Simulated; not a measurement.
## ZnGeN2 (Pna2₁, No. 33)

The numbers are results of r²SCAN (PAW), not measurements.

Settings: plane-wave cutoff 500 eV, 8×6×8 k mesh (along the axes of the cell as run), Fermi–Dirac smearing 0.05 eV, scalar-relativistic PAW data made under PBE.

Cell: relaxed at this level.

For ZnGeN2 (Pna2₁, No. 33), the equilibrium volume per atom comes out as 11.35 Å³/atom. The band gap is 2.30 eV (on the SCF k mesh).

Spin–orbit coupling is not included.

Computed values are for the static lattice.

The result took around 7 core-minutes (rough).

The program is a first-principles code.
